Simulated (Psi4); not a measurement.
# UM06-L/6-31G(d) (spherical functions, sweep point 6) run of C2H2F (SMILES C=[C]F)

Aim: the vertical electron affinity of C2H2F at UM06-L/6-31G* (spherical functions, sweep point 6), from 2 runs. The job is set up through a Python script.

The results are computed with Psi4 1.11.

4 further runs of the same task are left out: 4 set aside as unsound or not needed.

### 1 The structure to begin with

C2H2F: 5 atoms, total charge 0, spin state doublet. As SMILES, `C=[C]F`. The coordinates come from a PBE0-D4/def2-TZVP relaxation.

Bond lengths: C1–C2 1.309 Å, C2–F3 1.302 Å, C1–H4 1.087 Å, C1–H5 1.080 Å. Angles: C1–C2–F3 130.3°, C2–C1–H4 120.7°, C2–C1–H5 119.9°, H4–C1–H5 119.4°.

### 2 The energy at UM06-L/6-31G(d) (spherical functions, sweep point 6)

Contents of run.py:

```python
import psi4

psi4.set_memory('1600 MB')
psi4.set_num_threads(1)
psi4.core.set_output_file('run.log', False)

molecule = psi4.geometry("""
0 2
C      0.488200    -0.200400     0.008400
C     -0.592700     0.393700     0.447100
F     -1.725600     0.629500    -0.148900
H      0.534700    -0.590400    -1.005400
H      1.345200    -0.306200     0.657500
symmetry c1
""")

psi4.set_options({
    'basis': '6-31G*',
    'reference': 'uks',
    'puream': True,
    'scf_type': 'pk',
    'dft_radial_points': 99,
    'dft_spherical_points': 590,
    'maxiter': 150,
})

e, wfn = psi4.energy('m06-l', return_wfn=True)
print(f'total energy {e:.8f} hartree = {e * 27.211386:.5f} eV')
```

The run is started by

```
python run.py
```

run.log:

```text
[...]
  Running in c1 symmetry.
[...]
  Nuclear repulsion =   60.961139739115154
[...]
  Multiplicity = 2
[...]
  Nalpha       = 12
  Nbeta        = 11
[...]
    Number of basis functions: 46
[...]
   @UKS iter   1:  -176.92981908320206   -1.88110e-01   1.24613e-02 DIIS/ADIIS
[...]
   @UKS iter  11:  -177.10767716803684   -1.19549e-08   3.40729e-07 DIIS
[...]
   @S^2 Observed:                7.649468274E-01
[...]
    Orbital Energies [Eh]
    ---------------------
    Alpha Occupied:
       1A    -24.561774     2A    -10.161175     3A    -10.060528
       4A     -1.247296     5A     -0.739359     6A     -0.579546
       7A     -0.464763     8A     -0.461967     9A     -0.446809
      10A     -0.386330    11A     -0.244328    12A     -0.220391
    Alpha Virtual:
      13A     -0.002632    14A      0.104341    15A      0.130395
      16A      0.243438    17A      0.318917    18A      0.503750
      19A      0.528217    20A      0.536776    21A      0.588052
      22A      0.625053    23A      0.664416    24A      0.797844
      25A      0.850535    26A      0.896563    27A      1.064339
[...]
  @UKS Final Energy:  -177.10767716803684
   => Energetics <=
    Nuclear Repulsion Energy =             60.9611397391151542
    One-Electron Energy =                -363.0807331887930332
    Two-Electron Energy =                 147.0098744954683525
    DFT Exchange-Correlation Energy =     -21.9979582138272889
    Empirical Dispersion Energy =           0.0000000000000000
    VV10 Nonlocal Energy =                  0.0000000000000000
    Total Energy =                       -177.1076771680368438
[...]
 Multipole Moments:
 ------------------------------------------------------------------------------------
     Multipole            Electronic (a.u.)      Nuclear  (a.u.)        Total (a.u.)
 ------------------------------------------------------------------------------------
 L = 1.  Multiply by 2.5417464519 to convert [e a0] to [Debye]
 Dipole X            :         -3.7973390            4.0554146            0.2580756
 Dipole Y            :          1.5864951           -1.7111878           -0.1246927
 Dipole Z            :          0.1750190           -0.2330006           -0.0579815
 Magnitude           :                                                    0.2924263
[...]
```

Standard output:

```text
total energy -177.10767717 hartree = -4819.34537 eV
```

Run time: 11 s. Hardware: 1 thread of Intel Xeon 6975P-C (Granite Rapids), shared host; peak memory 1.1 GiB.

### 3 The singlet anion

Contents of c2h2f.py:

```python
import psi4

psi4.set_memory('1600 MB')
psi4.set_num_threads(1)
psi4.core.set_output_file('c2h2f.out', False)

geom = psi4.geometry("""
-1 1
C      0.488200    -0.200400     0.008400
C     -0.592700     0.393700     0.447100
F     -1.725600     0.629500    -0.148900
H      0.534700    -0.590400    -1.005400
H      1.345200    -0.306200     0.657500
units angstrom
symmetry c1
""")

psi4.set_options({
    'reference': 'rks',
    'puream': True,
    'scf_type': 'pk',
    'dft_radial_points': 99,
    'dft_spherical_points': 590,
})

e_tot, wfn = psi4.energy('m06-l/6-31G*', return_wfn=True)
print(f'm06-l/6-31G* energy: {e_tot:.10f} Eh')
for k, v in sorted(psi4.core.scalar_variables().items()):
    print(f'{k:45s} {v:18.10f}')
```

The run is started by

```
python c2h2f.py
```

c2h2f.out:

```text
[...]
  Running in c1 symmetry.
[...]
  Nuclear repulsion =   60.961139739115154
[...]
  Multiplicity = 1
[...]
  Nalpha       = 12
  Nbeta        = 12
[...]
    Number of basis functions: 46
[...]
   @RKS iter   1:  -176.78703847810854   -4.53298e-02   1.57527e-02 ADIIS/DIIS
[...]
   @RKS iter   9:  -177.08612287439618   -1.28445e-08   4.66102e-07 DIIS
[...]
    Orbital Energies [Eh]
    ---------------------
    Doubly Occupied:
       1A    -24.251786     2A     -9.777148     3A     -9.760196
       4A     -0.942127     5A     -0.426144     6A     -0.281023
       7A     -0.164457     8A     -0.152293     9A     -0.151334
      10A     -0.105083    11A      0.054331    12A      0.163610
[...]
  @RKS Final Energy:  -177.08612287439618
   => Energetics <=
    Nuclear Repulsion Energy =             60.9611397391151542
    One-Electron Energy =                -370.0310186754466599
    Two-Electron Energy =                 154.3250464968161282
    DFT Exchange-Correlation Energy =     -22.3412904348807899
    Empirical Dispersion Energy =           0.0000000000000000
    VV10 Nonlocal Energy =                  0.0000000000000000
    Total Energy =                       -177.0861228743961817
[...]
 Multipole Moments:
 ------------------------------------------------------------------------------------
     Multipole            Electronic (a.u.)      Nuclear  (a.u.)        Total (a.u.)
 ------------------------------------------------------------------------------------
 L = 1.  Multiply by 2.5417464519 to convert [e a0] to [Debye]
 Dipole X            :         -4.7319185            4.0554146           -0.6765040
 Dipole Y            :          1.7673004           -1.7111878            0.0561126
 Dipole Z            :         -0.3541162           -0.2330006           -0.5871168
 Magnitude           :                                                    0.8975034
[...]
```

The script printed:

```text
m06-l/6-31G* energy: -177.0861228744 Eh
CURRENT ENERGY                                   -177.0861228744
CURRENT REFERENCE ENERGY                         -177.0861228744
DD SOLVATION ENERGY                                 0.0000000000
DFT FUNCTIONAL TOTAL ENERGY                      -177.0861228744
DFT TOTAL ENERGY                                 -177.0861228744
DFT VV10 ENERGY                                     0.0000000000
DFT XC ENERGY                                     -22.3412904349
GRID ELECTRONS ALPHA                               12.0000001276
GRID ELECTRONS BETA                                12.0000001276
GRID ELECTRONS TOTAL                               24.0000002552
NUCLEAR REPULSION ENERGY                           60.9611397391
ONE-ELECTRON ENERGY                              -370.0310186754
PCM POLARIZATION ENERGY                             0.0000000000
PE ENERGY                                           0.0000000000
SCF ITERATION ENERGY                             -177.0861228744
SCF ITERATIONS                                      9.0000000000
SCF TOTAL ENERGY                                 -177.0861228744
TWO-ELECTRON ENERGY                               154.3250464968
XC GRID RADIAL POINTS                              99.0000000000
XC GRID SPHERICAL POINTS                          590.0000000000
XC GRID TOTAL POINTS                           277385.0000000000
```

It took 7.5 s on 1 thread of Intel Xeon 6975P-C (Granite Rapids), shared host; peak memory 1.1 GiB.

### 4 Results

At UM06-L/6-31G* (spherical functions, sweep point 6):

```
                                                            quantity          value
                                         doublet C2H2F: total energy  -177.10768 Eh
                                        doublet C2H2F: dipole moment         0.74 D
                   doublet C2H2F: HOMO energy (highest over α and β)       -6.00 eV
                    doublet C2H2F: LUMO energy (lowest over α and β)       -2.53 eV
                                                 doublet C2H2F: ⟨S²⟩          0.765
                                         singlet anion: total energy  -177.08612 Eh
                                          singlet anion: HOMO energy        4.45 eV
                                          singlet anion: LUMO energy        8.47 eV
singlet anion: HOMO–LUMO gap (to an unbound level, set by the basis)        4.02 eV
                   vertical electron affinity (to the singlet anion)      -0.587 eV
```

In words: The anion lies 0.59 eV (13.5 kcal/mol) above the neutral: the electron isn't bound at this level, and such a value depends on the basis. Without diffuse functions anions come out too high. The HOMO (singlet anion) lies at positive energy, 4.45 eV, as semi-local functionals often give for anions; only total energies tell whether the electron is bound.
